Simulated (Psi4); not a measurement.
# OH− (hydroxide) at r2SCAN/aug-cc-pVTZ

Aim: the vertical ionisation energy of OH− (hydroxide) at r2SCAN/aug-cc-pVTZ, from 2 runs. The job is set up through a Python script.

The calculation is run with Psi4 1.11.

2 further runs of the same task are left out: 2 set aside as unsound or not needed.

## (1) The system as given

OH− has 2 atoms, charge -1, and is taken as a singlet. SMILES: `[OH-]`. Geometry: relaxed at PBE0-D4/def2-TZVPD.

Bond lengths: O1–H2 0.964 Å.

## (2) Energy and gradient at r2SCAN/aug-cc-pVTZ

Input file run.py:

```python
import psi4

psi4.set_memory('1600 MB')
psi4.set_num_threads(1)
psi4.set_output_file('output.dat', False)

molecule = psi4.geometry("""
-1 1
O      0.77818922    -0.24906590     0.40156680
H     -0.77818922     0.24906590    -0.40156680
units bohr
symmetry c1
""")

psi4.set_options({
    'puream': True,
    'e_convergence': 1e-09,
    'd_convergence': 1e-08,
    'scf_type': 'pk',
    'dft_radial_points': 99,
    'dft_spherical_points': 590,
})

result, w = psi4.gradient("r2scan/aug-cc-pVTZ", molecule=molecule, return_wfn=True)
print('gradient / Eh bohr^-1')
print(result.np.round(6))
print(f'energy = {w.energy():.10f} Eh')
```

Launch:

```console
python run.py
```

output.dat:

```text
[...]
  Running in c1 symmetry.
[...]
  Nuclear repulsion =    4.393567041470714
[...]
  Multiplicity = 1
[...]
  Nalpha       = 5
  Nbeta        = 5
[...]
    Number of basis functions: 69
[...]
   @RKS iter   1:   -75.41052378090622   -6.72896e-02   1.40500e-02 ADIIS/DIIS
[...]
   @RKS iter  11:   -75.78946727835610   -1.02318e-12   7.57838e-10 DIIS
[...]
    Orbital Energies [Eh]
    ---------------------
    Doubly Occupied:
       1A    -18.601804     2A     -0.561134     3A     -0.063410
       4A      0.074369     5A      0.074369
[...]
  @RKS Final Energy:   -75.78946727835610
   => Energetics <=
    Nuclear Repulsion Energy =              4.3935670414707140
    One-Electron Energy =                -116.3302349863603382
    Two-Electron Energy =                  45.2239218622353718
    DFT Exchange-Correlation Energy =      -9.0767211957018485
    Empirical Dispersion Energy =           0.0000000000000000
    VV10 Nonlocal Energy =                  0.0000000000000000
    Total Energy =                        -75.7894672783560992
[...]
 Multipole Moments:
 ------------------------------------------------------------------------------------
     Multipole            Electronic (a.u.)      Nuclear  (a.u.)        Total (a.u.)
 ------------------------------------------------------------------------------------
 L = 1.  Multiply by 2.5417464519 to convert [e a0] to [Debye]
 Dipole X            :         -0.0000000            0.0000000           -0.0000000
 Dipole Y            :          0.0000000            0.0000000            0.0000000
 Dipole Z            :          0.4049606           -0.8494811           -0.4445205
 Magnitude           :                                                    0.4445205
[...]
  -Total Gradient:
     Atom            X                  Y                   Z
    ------   -----------------  -----------------  -----------------
       1       -0.000000000000     0.000000000000    -0.002139597252
       2        0.000000000000    -0.000000000000     0.002178610149
[...]
```

Standard output:

```text
gradient / Eh bohr^-1
[[-0.        0.       -0.00214 ]
 [ 0.       -0.        0.002179]]
energy = -75.7894672784 Eh
```

Wall time 7.2 s (1 thread of Intel Xeon 6975P-C (Granite Rapids), shared host); peak memory 0.83 GiB.

## (3) Doublet neutral OH, same level

Input file run.py:

```python
import psi4

psi4.set_memory('1600 MB')
psi4.set_num_threads(1)
psi4.core.set_output_file('output.dat', False)

mol = psi4.geometry("""
0 2
O      0.411800    -0.131800     0.212500
H     -0.411800     0.131800    -0.212500
symmetry c1
""")

options = {'basis': 'aug-cc-pVTZ', 'reference': 'uks', 'puream': True, 'e_convergence': 1e-09, 'd_convergence': 1e-08, 'scf_type': 'pk', 'dft_radial_points': 99, 'dft_spherical_points': 590, 'maxiter': 100}
psi4.set_options(options)

E, wfn = psi4.gradient("r2scan", molecule=mol, return_wfn=True)
print('gradient / Eh bohr^-1')
print(E.np.round(6))
print(f'energy = {wfn.energy():.10f} Eh')
```

Launch:

```console
python run.py
```

output.dat:

```text
[...]
  Running in c1 symmetry.
[...]
  Nuclear repulsion =    4.393567039872164
[...]
  Multiplicity = 2
[...]
  Nalpha       = 5
  Nbeta        = 4
[...]
    Number of basis functions: 69
[...]
   @UKS iter   1:   -75.67081323018294   -3.27579e-01   5.88415e-03 ADIIS/DIIS
[...]
   @UKS iter  19:   -75.72928668404120   -1.02318e-12   7.79967e-09 DIIS
[...]
   @S^2 Observed:                7.539460270E-01
[...]
    Orbital Energies [Eh]
    ---------------------
    Alpha Occupied:
       1A    -19.034967     2A     -0.992512     3A     -0.447664
       4A     -0.393049     5A     -0.309790
    Alpha Virtual:
       6A     -0.002761     7A      0.087349     8A      0.116705
       9A      0.125103    10A      0.130390    11A      0.204459
      12A      0.223483    13A      0.228339    14A      0.333622
      15A      0.519761    16A      0.528144    17A      0.534520
      18A      0.613179    19A      0.626297    20A      0.709458
      21A      0.741685    22A      0.780837    23A      0.795586
      24A      0.877149    25A      0.877598    26A      0.906094
[...]
  @UKS Final Energy:   -75.72928668404120
   => Energetics <=
    Nuclear Repulsion Energy =              4.3935670398721642
    One-Electron Energy =                -112.6959766785099504
    Two-Electron Energy =                  41.4302191151335961
    DFT Exchange-Correlation Energy =      -8.8570961605370080
    Empirical Dispersion Energy =           0.0000000000000000
    VV10 Nonlocal Energy =                  0.0000000000000000
    Total Energy =                        -75.7292866840411989
[...]
 Multipole Moments:
 ------------------------------------------------------------------------------------
     Multipole            Electronic (a.u.)      Nuclear  (a.u.)        Total (a.u.)
 ------------------------------------------------------------------------------------
 L = 1.  Multiply by 2.5417464519 to convert [e a0] to [Debye]
 Dipole X            :          0.0000000           -0.0000000            0.0000000
 Dipole Y            :         -0.0000000           -0.0000000           -0.0000000
 Dipole Z            :          0.2064890           -0.8494811           -0.6429921
 Magnitude           :                                                    0.6429921
[...]
  -Total Gradient:
     Atom            X                  Y                   Z
    ------   -----------------  -----------------  -----------------
       1        0.000000000000     0.000000000000    -0.010271500663
       2       -0.000000000000     0.000000000000     0.010310294374
[...]
```

Standard output:

```text
gradient / Eh bohr^-1
[[ 0.        0.       -0.010272]
 [-0.        0.        0.01031 ]]
energy = -75.7292866840 Eh
```

It took 14 s on 1 thread of Intel Xeon 6975P-C (Granite Rapids), shared host; peak memory 0.84 GiB.

## (4) Summary of results

Level: r2SCAN/aug-cc-pVTZ.

| quantity | value |
| --- | --- |
| singlet OH−: total energy | -75.78947 Eh |
| singlet OH−: HOMO energy | 2.02 eV |
| singlet OH−: LUMO energy | 4.11 eV |
| singlet OH−: HOMO–LUMO gap (to an unbound level, set by the basis) | 2.09 eV |
| singlet OH−: largest force on an atom | 0.112 eV/Å |
| doublet neutral OH: total energy | -75.72929 Eh |
| doublet neutral OH: dipole moment | 1.63 D |
| doublet neutral OH: HOMO energy (highest over α and β) | -7.75 eV |
| doublet neutral OH: LUMO energy (lowest over α and β) | -5.41 eV |
| doublet neutral OH: ⟨S²⟩ | 0.754 |
| doublet neutral OH: largest force on an atom | 0.530 eV/Å |
| vertical detachment energy (to the doublet neutral) | 1.638 eV |

**Reading.** Removing an electron at fixed nuclei costs 1.64 eV (158 kJ/mol). The negative HOMO energy of the first species, -2.02 eV, lies 3.66 eV below that difference. The HOMO (singlet OH−) lies at positive energy, 2.02 eV, as semi-local functionals often give for anions; only total energies tell whether the electron is bound.
